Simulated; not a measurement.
A run for the program: R-CCSD(T)/aug-cc-pVQZ on CH4 (SMILES C).

Input:
```yaml
crystal:
  periodic: [false, false, false]
  atoms:
    - {symbol: C, position_ang: [0.06360890, -0.08363640, 0.10786685]}
    - {symbol: H, position_ang: [0.12023995, -0.17870432, -0.97559735]}
    - {symbol: H, position_ang: [0.67750604, -0.85414509, 0.57251028]}
    - {symbol: H, position_ang: [0.42681772, 0.89914889, 0.40547274]}
    - {symbol: H, position_ang: [-0.97064074, -0.19990559, 0.42894481]}
basis:
  gaussian:
    orbitals: aug-cc-pVQZ
magnetization: {spin_polarized: false}
correlation: {method: ccsd_t, electrons: outside_noble_gas}
scf: {lower_state_search: off}
```

It printed:

```
WARN dft: RAYON_NUM_THREADS=1 ignored (pool sized by the plan → 1); use --threads N
Functional definition: HF
these checks for a lower state are left out or cut short: stability, starts, cluster_reference, orbital_swaps, neighbouring_geometries, increment
integrals: 1.90 GiB planned
1535 factors; integrals over basis functions are off by at most 6.5e-4 eV
mean field: 0.84 GiB planned
mean field evaluation 1: about -1092.8823 eV, gradient 2.5e1 eV
mean field evaluation 2: about -1092.8820 eV, gradient 2.5e1 eV
mean field evaluation 4: about -1094.3257 eV, gradient 1.6e0 eV
mean field evaluation 8: about -1094.3383 eV, gradient 2.3e-4 eV
mean field -1094.33829835 eV, -40.2161906951 hartree, gradient 7.7e-7 eV, S^2 0.000000; 0 other end points of the search recorded, 0 dependent functions left out
1 core orbitals not correlated
reference -1094.33829835 eV, -40.2161906951 hartree; 4, 4 occupied and 259, 259 virtual orbitals, 1535 factors
second order -5.74595507 eV of doubles, -0.00000000 eV of singles
coupled cluster: 2.06 GiB planned
cycle   1  -6.05012810 eV  change   -3.0e-1 eV  update   4.4e-2
cycle   2  -6.20024289 eV  change   -1.5e-1 eV  update   1.3e-2
cycle   3  -6.21879044 eV  change   -1.9e-2 eV  update   4.0e-3
cycle   4  -6.21817482 eV  change    6.2e-4 eV  update   8.5e-4
cycle   5  -6.21833641 eV  change   -1.6e-4 eV  update   2.0e-4
cycle   6  -6.21834587 eV  change   -9.5e-6 eV  update   5.9e-5
cycle   7  -6.21833376 eV  change    1.2e-5 eV  update   1.3e-5
cycle   8  -6.21834128 eV  change   -7.5e-6 eV  update   3.4e-6
perturbative correction -0.19090794 eV, -0.0070157373 hartree
Total energy: -1100.74754756 eV, -40.4517262594 hartree
Checks for a lower state left out: stability, starts, cluster_reference, orbital_swaps, neighbouring_geometries, increment
```

Self-consistency was reached.

Cost: around 12 core-minutes (rough).
